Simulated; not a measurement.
Born–Oppenheimer molecular dynamics of C₄H₇NO (13 atoms, charge 0, multiplicity 1). It starts at the highest image of a converged band. Of that band: The profile has 2 maxima (images 2, 7) with wells between them (image 4): this band takes more than one step, which may be the mechanism or a detour left from its start path. Neighbouring images differ by up to 2.4 eV, so the band resolves the path poorly. A vibrational analysis at the climbing image gives one clearly imaginary mode, 1732i cm⁻¹: a first-order saddle point.

Theory: RKS PBE-D4/6-31G.

| Property | Result |
| --- | --- |
| ensemble | NVE (velocity Verlet) |
| time step | 0.5 fs |
| steps asked | 126 |
| starting velocities drawn for | 100 K |
| seed | 3355 |

Frames 1 fs apart, positions in Å, forces in eV/Å.

Velocities at 40.0 fs (Å/ps):

```
C 2.88 14.15 2.41
C 2.93 -8.79 -5.38
N 0.51 -10.30 -0.66
C 4.10 6.69 -6.05
C -4.25 0.51 9.49
O -2.27 -11.86 -1.44
H -7.13 13.44 2.13
H 17.44 142.10 9.85
H -41.68 -31.66 11.15
H 6.95 12.66 -25.04
H -5.06 30.97 -1.12
H -0.11 7.35 9.94
H -8.88 6.81 19.55
```

```xyz
13
Properties=species:S:1:pos:R:3:forces:R:3 time_fs=40.0 energy_less_start_eV=-1.765 T=1337
C -1.395 -0.598 1.766 -0.96 -3.00 -2.15
C -0.623 -0.405 0.470 2.52 4.12 -0.22
N -0.001 -0.996 -0.496 -0.17 0.18 0.47
C 0.963 -0.023 -1.244 -0.87 -0.25 0.69
C 0.732 1.407 -0.637 -0.44 -1.19 0.61
O -0.147 1.163 0.560 -0.28 -1.06 -0.56
H -0.645 -0.964 2.501 -0.28 1.11 0.41
H -1.877 -1.655 1.527 -0.26 1.87 0.71
H -2.152 0.256 2.001 1.59 -1.58 -0.22
H 2.023 -0.324 -1.114 -0.40 -0.40 0.18
H 0.731 -0.076 -2.311 -0.13 -0.10 -0.26
H 0.231 2.091 -1.346 0.03 -0.01 0.17
H 1.718 1.792 -0.317 -0.35 0.32 0.16
13
Properties=species:S:1:pos:R:3:forces:R:3 time_fs=41.0 energy_less_start_eV=-1.784 T=1345
C -1.393 -0.585 1.767 0.06 -0.58 -1.71
C -0.619 -0.412 0.465 2.41 4.58 0.10
N 0.000 -1.006 -0.497 0.05 0.18 0.20
C 0.967 -0.017 -1.250 -0.97 -0.20 0.77
C 0.727 1.407 -0.627 -0.33 -1.14 0.51
O -0.149 1.151 0.558 -0.32 -1.04 -0.52
H -0.653 -0.945 2.505 -0.12 1.06 0.53
H -1.862 -1.508 1.540 -1.70 -1.49 0.13
H -2.186 0.217 2.011 1.76 -0.98 -0.25
H 2.029 -0.313 -1.138 -0.37 -0.44 0.23
H 0.725 -0.045 -2.313 -0.18 -0.18 -0.32
H 0.231 2.098 -1.335 0.03 -0.05 0.19
H 1.707 1.800 -0.297 -0.32 0.27 0.13
13
Properties=species:S:1:pos:R:3:forces:R:3 time_fs=42.0 energy_less_start_eV=-1.335 T=1037
C -1.390 -0.572 1.768 2.64 3.34 -0.77
C -0.613 -0.415 0.459 2.21 4.87 0.43
N 0.000 -1.017 -0.497 0.25 0.21 -0.05
C 0.970 -0.010 -1.255 -1.11 -0.15 0.72
C 0.723 1.406 -0.617 -0.20 -1.07 0.39
O -0.152 1.138 0.556 -0.39 -1.02 -0.44
H -0.663 -0.916 2.514 -0.03 0.90 0.56
H -1.865 -1.375 1.554 -4.21 -6.50 -0.98
H -2.203 0.169 2.018 1.59 0.01 -0.18
H 2.030 -0.307 -1.160 -0.29 -0.46 0.27
H 0.717 -0.017 -2.319 -0.19 -0.25 -0.24
H 0.231 2.105 -1.322 0.01 -0.09 0.20
H 1.694 1.811 -0.276 -0.27 0.20 0.11
13
Properties=species:S:1:pos:R:3:forces:R:3 time_fs=43.0 energy_less_start_eV=-1.096 T=876
C -1.385 -0.557 1.767 4.08 3.84 -0.62
C -0.606 -0.415 0.454 1.90 4.95 0.77
N 0.001 -1.027 -0.498 0.40 0.27 -0.25
C 0.972 -0.004 -1.260 -1.26 -0.12 0.56
C 0.718 1.404 -0.606 -0.05 -0.98 0.24
O -0.154 1.124 0.554 -0.46 -0.99 -0.35
H -0.672 -0.879 2.529 0.00 0.63 0.53
H -1.906 -1.303 1.558 -5.07 -8.12 -1.37
H -2.205 0.122 2.025 1.04 1.27 -0.01
H 2.029 -0.305 -1.180 -0.20 -0.46 0.29
H 0.708 0.009 -2.326 -0.16 -0.31 -0.05
H 0.232 2.111 -1.308 -0.03 -0.11 0.17
H 1.677 1.824 -0.253 -0.19 0.13 0.09
13
Properties=species:S:1:pos:R:3:forces:R:3 time_fs=44.0 energy_less_start_eV=-1.487 T=1138
C -1.377 -0.539 1.766 1.98 -0.68 -1.82
C -0.597 -0.410 0.450 1.53 4.80 1.07
N 0.002 -1.036 -0.498 0.50 0.38 -0.38
C 0.973 0.002 -1.264 -1.39 -0.13 0.37
C 0.713 1.401 -0.596 0.12 -0.86 0.08
O -0.157 1.110 0.552 -0.53 -0.95 -0.24
H -0.682 -0.836 2.548 0.02 0.31 0.45
H -1.994 -1.305 1.551 -2.09 -4.43 -0.37
H -2.197 0.086 2.030 0.27 2.42 0.17
H 2.026 -0.307 -1.196 -0.12 -0.43 0.29
H 0.697 0.033 -2.334 -0.11 -0.35 0.17
H 0.232 2.116 -1.292 -0.09 -0.12 0.13
H 1.659 1.838 -0.230 -0.11 0.05 0.07
13
Properties=species:S:1:pos:R:3:forces:R:3 time_fs=45.0 energy_less_start_eV=-1.638 T=1247
C -1.368 -0.521 1.764 -0.44 -4.33 -2.63
C -0.586 -0.402 0.446 1.18 4.43 1.28
N 0.003 -1.046 -0.499 0.53 0.56 -0.41
C 0.973 0.008 -1.268 -1.44 -0.19 0.23
C 0.708 1.398 -0.585 0.32 -0.71 -0.10
O -0.161 1.096 0.549 -0.61 -0.87 -0.12
H -0.692 -0.789 2.572 0.03 0.01 0.31
H -2.101 -1.350 1.540 1.02 -0.96 0.49
H -2.187 0.074 2.038 -0.28 2.97 0.18
H 2.021 -0.313 -1.210 -0.07 -0.36 0.28
H 0.686 0.053 -2.341 -0.05 -0.38 0.35
H 0.231 2.120 -1.274 -0.15 -0.12 0.08
H 1.641 1.852 -0.206 -0.03 -0.04 0.05
13
Properties=species:S:1:pos:R:3:forces:R:3 time_fs=46.0 energy_less_start_eV=-1.478 T=1138
C -1.359 -0.507 1.759 -1.91 -5.48 -2.48
C -0.575 -0.390 0.444 0.89 3.87 1.36
N 0.005 -1.055 -0.500 0.48 0.81 -0.33
C 0.972 0.014 -1.271 -1.40 -0.29 0.17
C 0.704 1.394 -0.574 0.53 -0.54 -0.29
O -0.165 1.081 0.547 -0.68 -0.75 0.03
H -0.701 -0.743 2.599 0.00 -0.22 0.07
H -2.200 -1.405 1.533 2.56 0.76 0.80
H -2.179 0.089 2.047 -0.23 2.74 -0.07
H 2.016 -0.323 -1.221 -0.08 -0.27 0.26
H 0.673 0.069 -2.344 -0.01 -0.39 0.43
H 0.228 2.122 -1.256 -0.21 -0.11 0.03
H 1.621 1.866 -0.181 0.04 -0.13 0.02
13
Properties=species:S:1:pos:R:3:forces:R:3 time_fs=47.0 energy_less_start_eV=-1.283 T=1002
C -1.351 -0.497 1.753 -2.92 -5.19 -1.75
C -0.563 -0.375 0.442 0.67 3.11 1.32
N 0.007 -1.064 -0.502 0.38 1.13 -0.16
C 0.969 0.020 -1.275 -1.27 -0.44 0.21
C 0.700 1.390 -0.564 0.73 -0.35 -0.49
O -0.169 1.065 0.544 -0.72 -0.55 0.17
H -0.710 -0.698 2.626 -0.07 -0.36 -0.26
H -2.275 -1.453 1.534 3.13 1.52 0.84
H -2.173 0.131 2.055 0.32 1.98 -0.49
H 2.010 -0.335 -1.230 -0.12 -0.14 0.22
H 0.661 0.081 -2.343 0.01 -0.38 0.40
H 0.224 2.124 -1.237 -0.24 -0.11 -0.01
H 1.602 1.879 -0.156 0.10 -0.22 -0.01
13
Properties=species:S:1:pos:R:3:forces:R:3 time_fs=48.0 energy_less_start_eV=-1.157 T=914
C -1.346 -0.491 1.745 -3.65 -4.40 -0.88
C -0.550 -0.358 0.442 0.46 2.15 1.21
N 0.009 -1.071 -0.503 0.24 1.50 0.08
C 0.966 0.025 -1.278 -1.08 -0.63 0.35
C 0.696 1.386 -0.554 0.90 -0.13 -0.69
O -0.173 1.049 0.541 -0.69 -0.21 0.31
H -0.720 -0.657 2.651 -0.15 -0.46 -0.60
H -2.320 -1.487 1.543 3.30 1.91 0.78
H -2.163 0.191 2.059 0.96 1.03 -0.91
H 2.003 -0.349 -1.236 -0.17 -0.01 0.18
H 0.648 0.090 -2.339 0.00 -0.35 0.27
H 0.218 2.124 -1.219 -0.25 -0.11 -0.04
H 1.584 1.890 -0.132 0.14 -0.30 -0.05
13
Properties=species:S:1:pos:R:3:forces:R:3 time_fs=49.0 energy_less_start_eV=-1.124 T=890
C -1.343 -0.489 1.736 -4.14 -3.60 -0.15
C -0.537 -0.339 0.443 0.22 0.95 1.06
N 0.011 -1.078 -0.505 0.08 1.89 0.36
C 0.962 0.030 -1.281 -0.86 -0.83 0.56
C 0.693 1.381 -0.544 1.01 0.09 -0.89
O -0.178 1.033 0.539 -0.59 0.32 0.43
H -0.731 -0.621 2.671 -0.20 -0.54 -0.89
H -2.333 -1.503 1.559 3.37 2.21 0.70
H -2.145 0.261 2.054 1.39 0.14 -1.21
H 1.995 -0.362 -1.241 -0.20 0.13 0.14
H 0.636 0.096 -2.332 -0.03 -0.30 0.05
H 0.209 2.124 -1.201 -0.23 -0.11 -0.05
H 1.568 1.898 -0.108 0.18 -0.36 -0.09
13
Properties=species:S:1:pos:R:3:forces:R:3 time_fs=50.0 energy_less_start_eV=-1.210 T=951
C -1.344 -0.490 1.728 -4.29 -2.89 0.31
C -0.524 -0.319 0.444 -0.11 -0.52 0.90
N 0.014 -1.083 -0.506 -0.07 2.28 0.64
C 0.957 0.034 -1.284 -0.67 -1.01 0.76
C 0.691 1.377 -0.536 1.06 0.30 -1.08
O -0.184 1.017 0.537 -0.37 1.11 0.53
H -0.744 -0.590 2.681 -0.18 -0.60 -1.04
H -2.315 -1.498 1.582 3.33 2.41 0.58
H -2.114 0.332 2.037 1.52 -0.57 -1.32
H 1.984 -0.375 -1.245 -0.18 0.24 0.09
H 0.624 0.098 -2.324 -0.06 -0.23 -0.18
H 0.198 2.122 -1.184 -0.18 -0.12 -0.05
H 1.553 1.902 -0.085 0.22 -0.39 -0.14
13
Properties=species:S:1:pos:R:3:forces:R:3 time_fs=51.0 energy_less_start_eV=-1.430 T=1105
C -1.349 -0.493 1.719 -4.10 -2.24 0.50
C -0.511 -0.299 0.446 -0.54 -2.27 0.78
N 0.016 -1.087 -0.506 -0.18 2.63 0.89
C 0.951 0.038 -1.286 -0.54 -1.16 0.89
C 0.690 1.372 -0.528 1.04 0.48 -1.24
O -0.189 1.002 0.535 -0.06 2.18 0.62
H -0.759 -0.564 2.682 -0.09 -0.64 -1.03
H -2.264 -1.469 1.610 3.13 2.49 0.41
H -2.068 0.398 2.008 1.38 -1.09 -1.29
H 1.972 -0.385 -1.247 -0.11 0.32 0.05
H 0.610 0.099 -2.318 -0.08 -0.17 -0.35
H 0.184 2.119 -1.167 -0.11 -0.12 -0.05
H 1.540 1.903 -0.062 0.26 -0.40 -0.18
```

Of the whole run (63 fs, mean temperature of the second half 1088 K): The conserved energy stayed within 1.4 meV per atom of its start (net change -0.1 meV per atom), so the integration is sound. The system heated up, since it started high on the potential surface and ran downhill. A run of 0.063 ps of so small a system gives no equilibrium averages. The orbitals stay closed-shell, which can raise the energy where a bond breaks towards radicals; this wasn't checked here. Limits of this set-up: no polarisation functions.

Time of the run: 6.5 min on 1 thread of Arm Neoverse V2, on a shared host, peak memory 0.13 GiB.
